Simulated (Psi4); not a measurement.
# BH2F (SMILES BF) at HF/3-21G

Aim: the vertical ionisation energy of BH2F at HF/3-21G, from 2 runs. 

The calculation is run with Psi4 1.11.

2 further runs of the same task are left out: 2 set aside as unsound or not needed.

## (1) The structure to begin with

The species is BH2F (4 atoms), meant as a singlet with charge 0. SMILES: `BF`. The shape is that of a PBE0-D4/def2-TZVP optimisation.

Bond lengths: B1–F2 1.317 Å, B1–H3 1.197 Å, B1–H4 1.198 Å. Angles: F2–B1–H3 117.8°, F2–B1–H4 117.8°, H3–B1–H4 124.4°.

## (2) Energy and forces at HF/3-21G

Input file input.json:

```json
{
 "schema_name": "qcschema_input",
 "schema_version": 1,
 "molecule": {
  "schema_name": "qcschema_molecule",
  "schema_version": 2,
  "symbols": ["B", "F", "H", "H"],
  "geometry": [-0.05158952, -0.0075589, -0.05820356, 2.00537736, -0.56068174, 1.22813301, -1.9133477, -1.22662123, 0.351867, 0.06462863, 1.68110036, -1.56015789],
  "molecular_charge": 0,
  "molecular_multiplicity": 1,
  "fix_symmetry": "c1",
  "fix_com": true,
  "fix_orientation": true
 },
 "driver": "gradient",
 "model": {
  "method": "hf",
  "basis": "3-21G"
 },
 "keywords": {
  "reference": "rhf",
  "puream": true,
  "e_convergence": 1e-09,
  "d_convergence": 1e-08,
  "scf_type": "pk",
  "scf_properties": ["DIPOLE", "WIBERG_LOWDIN_INDICES", "QUADRUPOLE"]
 }
}
```

Run with:

```bash
$ psi4 --qcschema input.json -n 1 --memory 1600MB
```

stdout:

```text
[...]
  Running in c1 symmetry.
[...]
  Nuclear repulsion =   27.175758523276198
[...]
  Multiplicity = 1
[...]
  Nalpha       = 8
  Nbeta        = 8
[...]
    Number of basis functions: 22
[...]
   @RHF iter   1:  -124.62810046311213   -7.83792e-01   9.64403e-03 DIIS/ADIIS
[...]
   @RHF iter  10:  -124.64564353438547   -1.42109e-14   1.56287e-09 DIIS
[...]
    Orbital Energies [Eh]
    ---------------------
    Doubly Occupied:
       1A    -26.185209     2A     -7.639300     3A     -1.612285
       4A     -0.776629     5A     -0.696890     6A     -0.659430
       7A     -0.625289     8A     -0.482950
[...]
  @RHF Final Energy:  -124.64564353438547
   => Energetics <=
    Nuclear Repulsion Energy =             27.1757585232761976
    One-Electron Energy =                -226.2868389957152431
    Two-Electron Energy =                  74.4654369380535854
    Total Energy =                       -124.6456435343854707
[...]
 Multipole Moments:
 ------------------------------------------------------------------------------------
     Multipole            Electronic (a.u.)      Nuclear  (a.u.)        Total (a.u.)
 ------------------------------------------------------------------------------------
 L = 1.  Multiply by 2.5417464519 to convert [e a0] to [Debye]
 Dipole X            :        -16.2570405           15.9417296           -0.3153109
 Dipole Y            :          4.7141613           -4.6294510            0.0847102
 Dipole Z            :         -9.7509754            9.5538884           -0.1970870
 Magnitude           :                                                    0.3813661
 L = 2.  Multiply by 1.3450342976 to convert [e a0^2] to [Debye ang]
 Quadrupole XX       :        -50.3523893           39.8722289          -10.4801604
 Quadrupole XY       :          7.6362070           -7.6618563           -0.0256493
[...]
  -Total Gradient:
     Atom            X                  Y                   Z
    ------   -----------------  -----------------  -----------------
       1        0.030206976847    -0.008156750497     0.018927347946
       2       -0.026516541786     0.007140411882    -0.016593232763
       3       -0.005261547290    -0.004513918763     0.002135285963
       4        0.001571112229     0.005530257378    -0.004469401145
[...]
```

The result, in JSON:

```text
{
 "driver": "gradient",
 "model": {
  "method": "hf",
  "basis": "3-21G"
 },
 "success": true,
 "return_result": [0.03020697684671317, -0.008156750497208806, 0.018927347945692993, -0.026516541786035297, 0.007140411881790487, -0.016593232763327692, -0.005261547290207752, -0.004513918762543284, 0.002135285963084356, 0.0015711122290640762, 0.005530257377846903, -0.004469401145015844],
 "properties": {
  "calcinfo_nbasis": 22,
  "calcinfo_nmo": 22,
  "calcinfo_nalpha": 8,
  "calcinfo_nbeta": 8,
  "calcinfo_natom": 4,
  "nuclear_repulsion_energy": 27.175758523276198,
  "return_energy": -124.64564353438547,
  "return_gradient": [0.03020697684671317, -0.008156750497208806, 0.018927347945692993, -0.026516541786035297, 0.007140411881790487, -0.016593232763327692, -0.005261547290207752, -0.004513918762543284, 0.002135285963084356, 0.0015711122290640762, 0.005530257377846903, -0.004469401145015844],
  "scf_one_electron_energy": -226.28683899571524,
  "scf_two_electron_energy": 74.46543693805359,
  "scf_dipole_moment": [-0.3153109066152613, 0.08471023310499515, -0.19708701482148072],
  "scf_total_energy": -124.64564353438547,
  "scf_total_gradient": [0.03020697684671317, -0.008156750497208806, 0.018927347945692993, -0.026516541786035297, 0.007140411881790487, -0.016593232763327692, -0.005261547290207752, -0.004513918762543284, 0.002135285963084356, 0.0015711122290640762, 0.005530257377846903, -0.004469401145015844],
  "scf_iterations": 10
 }
}
```

Run time: 2.8 s. Hardware: 1 thread of Intel Xeon Platinum 8259CL at 2.50GHz (Skylake/Cascade Lake), shared host; peak memory 0.18 GiB.

## (3) The doublet cation, same level

Input file run.py:

```python
import psi4

psi4.set_memory('1600 MB')
psi4.set_num_threads(1)
psi4.core.set_output_file('run.log', False)

m = psi4.geometry("""
1 2
B     -0.027300    -0.004000    -0.030800
F      1.061200    -0.296700     0.649900
H     -1.012500    -0.649100     0.186200
H      0.034200     0.889600    -0.825600
symmetry c1
no_reorient
no_com
""")

psi4.set_options({
    'reference': 'uhf',
    'puream': True,
    'e_convergence': 1e-09,
    'd_convergence': 1e-08,
    'scf_type': 'pk',
    'maxiter': 200,
})

result, w = psi4.gradient('hf/3-21G', return_wfn=True)
psi4.oeprop(w, 'LOWDIN_CHARGES', 'WIBERG_LOWDIN_INDICES', 'MULLIKEN_CHARGES', title='HF')
print('gradient / Eh bohr^-1')
print(result.np.round(6))
print(f'energy = {w.energy():.10f} Eh')
```

Run with:

```bash
$ python run.py
```

run.log:

```text
[...]
  Running in c1 symmetry.
[...]
  Nuclear repulsion =   27.175758468175221
[...]
  Multiplicity = 2
[...]
  Nalpha       = 8
  Nbeta        = 7
[...]
    Number of basis functions: 22
[...]
   @UHF iter   1:  -124.13748440909397   -2.93176e-01   1.20897e-02 DIIS/ADIIS
[...]
   @UHF iter  14:  -124.18940073563171   -4.40536e-13   6.50239e-09 DIIS
[...]
   @S^2 Observed:                7.785279690E-01
[...]
  @UHF Final Energy:  -124.18940073563171
   => Energetics <=
    Nuclear Repulsion Energy =             27.1757584681752213
    One-Electron Energy =                -220.4848513744919387
    Two-Electron Energy =                  69.1196921706850134
    Total Energy =                       -124.1894007356317076
  UHF NO Occupations:
  HONO-2 :    6  A 1.9962440
  HONO-1 :    7  A 1.9896706
[...]
 Multipole Moments:
 ------------------------------------------------------------------------------------
     Multipole            Electronic (a.u.)      Nuclear  (a.u.)        Total (a.u.)
 ------------------------------------------------------------------------------------
 L = 1.  Multiply by 2.5417464519 to convert [e a0] to [Debye]
 Dipole X            :        -16.4340334           15.9417296           -0.4923038
 Dipole Y            :          4.7406133           -4.6294511            0.1111622
 Dipole Z            :         -9.8878956            9.5538884           -0.3340072
 Magnitude           :                                                    0.6052115
[...]
  -Total Gradient:
     Atom            X                  Y                   Z
    ------   -----------------  -----------------  -----------------
       1       -0.081394812172     0.021904622013    -0.050915473701
       2        0.031016350060    -0.008345617445     0.019399854752
       3        0.034616929419     0.007076806275     0.006647082724
       4        0.015761532693    -0.020635810843     0.024868536225
[...]
  Mulliken Charges: (a.u.)
   Center  Symbol    Alpha    Beta     Spin     Total
       1     B     2.12594  2.28105 -0.15512  0.59301
       2     F     4.71019  4.44822  0.26198 -0.15841
       3     H     0.58190  0.13543  0.44647  0.28267
       4     H     0.58197  0.13530  0.44667  0.28273
   Total alpha =  8.00000, Total beta =  7.00000, Total charge =  1.00000
  Lowdin Charges: (a.u.)
   Center  Symbol    Alpha    Beta     Spin     Total
       1     B     2.31857  2.22710  0.09147  0.45433
       2     F     4.59050  4.32240  0.26810  0.08710
[...]
```

The script printed:

```text
gradient / Eh bohr^-1
[[-0.081395  0.021905 -0.050915]
 [ 0.031016 -0.008346  0.0194  ]
 [ 0.034617  0.007077  0.006647]
 [ 0.015762 -0.020636  0.024869]]
energy = -124.1894007356 Eh
```

It took 2.1 s on 1 thread of Intel Xeon Platinum 8259CL at 2.50GHz (Skylake/Cascade Lake), shared host; peak memory 0.18 GiB.

## (4) What came out

At HF/3-21G:

| quantity | value |
| --- | --- |
| singlet BH2F: total energy | -124.64564 Eh |
| singlet BH2F: dipole moment | 0.97 D |
| singlet BH2F: HOMO energy | -13.14 eV |
| singlet BH2F: LUMO energy | 3.03 eV |
| singlet BH2F: HOMO–LUMO gap | 16.18 eV |
| singlet BH2F: largest force on an atom | 1.880 eV/Å |
| doublet cation: total energy | -124.18940 Eh |
| doublet cation: HOMO energy (highest over α and β) | -24.72 eV |
| doublet cation: LUMO energy (lowest over α and β) | -11.70 eV |
| doublet cation: ⟨S²⟩ | 0.779 |
| doublet cation: largest force on an atom | 5.064 eV/Å |
| vertical ionisation energy (to the doublet cation) | 12.415 eV |

**Reading.** The vertical ionisation energy comes to 12.41 eV (1198 kJ/mol). The largest force (singlet BH2F) is 1.88 eV/Å: the shape isn't a stationary point for this species at this level. −ε(HOMO) before ionisation, 13.14 eV, is 0.73 eV above this ionisation energy. Mulliken charges (doublet cation) run from -0.16 on F2 to +0.59 on B1.
